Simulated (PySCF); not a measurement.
Nonlinear optical response: `C=C[C@@H](C)CCl`, C$_{5}$H$_{9}$Cl

Geometry (Å), atoms numbered from 1 in this order:
```xyz
15

C     1.727   -0.292   -0.061
C     0.458    0.023    0.200
C    -0.684   -0.109   -0.769
C    -1.763   -1.043   -0.227
C    -1.224    1.285   -1.072
Cl   -2.499    1.267   -2.329
H     2.025   -0.683   -1.039
H     2.512   -0.176    0.691
H     0.196    0.409    1.195
H    -0.293   -0.522   -1.715
H    -2.155   -0.674    0.735
H    -2.603   -1.113   -0.932
H    -1.357   -2.051   -0.062
H    -1.667    1.744   -0.175
H    -0.424    1.941   -1.441
```

Method: quadratic response CAM-B3LYP/def2-TZVPD first hyperpolarisability, Taylor convention, gas phase (PySCF). Geometry: PBE0-D3(BJ)/def2-SVP.

What is the first hyperpolarisability, and how does it disperse?

In 10⁻³⁰ esu, Taylor convention; the vector part is βᵢ = ⅓ Σⱼ (βᵢⱼⱼ + βⱼᵢⱼ + βⱼⱼᵢ); β∥ is 3/5 of the vector part along the dipole, the dipole points from − to +:
| process | λ (nm) | β vector norm | β∥ | β HRS | depolarisation ratio |
| --- | --- | --- | --- | --- | --- |
| static β(0;0,0) | ∞ | 0.26 | 0.07 | 0.14 | 2.79 |
| second harmonic β(−2ω;ω,ω) | 1907 | 0.28 | 0.07 | 0.15 | 2.80 |
| Pockels β(−ω;ω,0) | 1907 | 0.27 | 0.07 | – | – |
| second harmonic β(−2ω;ω,ω) | 1064 | 0.31 | 0.08 | 0.17 | 2.83 |
| Pockels β(−ω;ω,0) | 1064 | 0.28 | 0.07 | – | – |

Which lowest excitations, dipole and polarisabilities go with it?

S1 6.97 eV (f = 0.205); S2 7.11 eV (f = 0.062); S3 7.12 eV (f = 0.030); dipole 1.87 D; isotropic α 78.8 au static, 79.0 au at 1907 nm, 79.5 au at 1064 nm, 79.7 au at 953.5 nm, 81.8 au at 532 nm.

Cost: the PySCF run behind this (15 atoms in its input) took 2.3 min of wall time on one thread of Arm Neoverse V1, with a peak memory of 1.2 GiB. The host was shared, so the time is rough.
